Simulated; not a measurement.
What a trial cell of Li3Cu relaxes into

Theory: DFT PBE, scalar-relativistic, plane waves, PAW. Cutoff 420 eV, Γ-centred k mesh, Gaussian smearing, no spin polarisation in the final step.

Li3Cu was placed on the sites of a reported RuBr3 cell (P6_3/mcm, No. 193), with Cu in place of Ru, Li in place of Br, at a guessed volume.

```
CELL_PARAMETERS angstrom
5.36416 0.00000 0.00000
-2.68208 4.64550 0.00000
0.00000 0.00000 4.84597
ATOMIC_POSITIONS crystal
Li 0.31150 0.31150 0.25000
Li 0.00000 0.31150 0.75000
Li 0.68850 0.00000 0.25000
Li 0.68850 0.68850 0.75000
Li 0.00000 0.68850 0.25000
Li 0.31150 0.00000 0.75000
Cu 0.00000 0.00000 0.00000
Cu 0.00000 0.00000 0.50000
```

Cell and atoms relax at zero pressure; the relaxation can't lower the symmetry of the start. After a coarse first stage the cell is made exact in the group found at 0.06 Å.

Energies over the elements count from the elements' standard structures at the same level, with no empirical corrections.

Question: What does it relax into?

Answer: It keeps P6_3/mcm (No. 193). Conventional cell: a = 5.443 Å, c = 5.085 Å. Li has 2 Cu at 2.56 Å and 6 Li at 2.73–2.86 Å; around Cu lie 2 Cu at 2.54 Å and 6 Li at 2.56 Å.

```
Li Cu
1.0
     5.44320    0.00000    0.00000
    -2.72160    4.71395    0.00000
     0.00000    0.00000    5.08534
Li Cu
6 2
Direct
  0.40796 0.40796 0.25000
  0.00000 0.40796 0.75000
  0.59204 0.00000 0.25000
  0.59204 0.59204 0.75000
  0.00000 0.59204 0.25000
  0.40796 0.00000 0.75000
  0.00000 0.00000 0.00000
  0.00000 0.00000 0.50000
```

Question: What are its volume, energy, density and gap?

Answer: The volume per atom is 16.31 Å³, the density is 2.15 g/cm³ and the energy over the elements is 0.03 eV/atom. The gap on the 12×12×8 mesh is 0 eV (a metal).

The final run used a 12×12×8 mesh on its 8-atom cell and 0.10 eV smearing. For metals, differences of a few meV/atom aren't resolved. Symmetry constrained the relaxation, so the result can be a saddle point.

Cost: 3 runs of about 3.5 core-minutes in all, on Arm Neoverse V1 (shared hosts).